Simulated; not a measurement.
in.yaml

```yaml
crystal:
  periodic: [false, false, false]
  atoms:
    - {symbol: Ti, position_ang: [0.058206, -0.000452, 0.562695]}
    - {symbol: O, position_ang: [-0.226640, 0.007922, -1.466573]}
    - {symbol: H, position_ang: [0.375119, 0.763357, -1.730559]}
    - {symbol: H, position_ang: [0.458227, -0.867631, -1.712345]}
basis:
  gaussian: {orbitals: def2-SVP}
correlation: {method: fic_mrcisd_q, electrons: outside_noble_gas, active_space: {window: {electrons: 2, orbitals: 2}, states: [{multiplicity: 1, weights: [1, 1, 1, 1, 1, 1, 1, 1, 1, 1, 1, 1, 1, 1, 1, 1, 1, 1, 1, 1, 1, 1, 1, 1, 1, 1, 1, 1, 1, 1]}]}}
```

```sh
$ dft run in.yaml --threads 1 --pin off --events-out ev --progress --plain --max-ram 2393MiB
```

How does this run end?

Stopped by an error. The input was made wrong on purpose (impossible set of states or weights), so the run isn't a sound calculation of what was asked.
```
1068 factors; integrals over basis functions are off by at most 1.6e-7 eV
mean field evaluation 1: about -25129.3112 eV, gradient 5.3e1 eV
mean field evaluation 2: about -25129.3201 eV, gradient 5.3e1 eV
mean field evaluation 4: about -25142.4142 eV, gradient 3.5e1 eV
mean field evaluation 8: about -25147.2222 eV, gradient 9.6e-1 eV
mean field evaluation 16: about -25147.2881 eV, gradient 3.2e-1 eV
mean field evaluation 32: about -25147.2877 eV, gradient 1.2e-2 eV
mean field evaluation 64: about -25147.2564 eV, gradient 3.6e0 eV
mean field evaluation 96: about -25147.2886 eV, gradient 1.4e-3 eV
mean field evaluation 128: about -25147.2814 eV, gradient 2.1e-1 eV
mean field evaluation 160: about -25147.2405 eV, gradient 5.6e-1 eV
mean field evaluation 192: about -25147.2886 eV, gradient 6.7e-5 eV
mean field -25147.28862403 eV, -924.1458114888 hartree, gradient 2.7e-6 eV, S^2 0.000000; 10 other end points of the search recorded, 0 dependent functions left out; unrestricted orbitals would lower it
reference -25147.28862403 eV, -924.1458114888 hartree; 16, 16 occupied and 39, 39 virtual orbitals, 1068 factors
Error: 30 states are sought, and the space of determinants holds 3 states of this symmetry and spin
```

A run of the calculation behind this (4 atoms in its input) lasted 2.2 s of wall time on one thread of Intel Xeon 6975P-C. The host was shared with other jobs. The program was a development build.
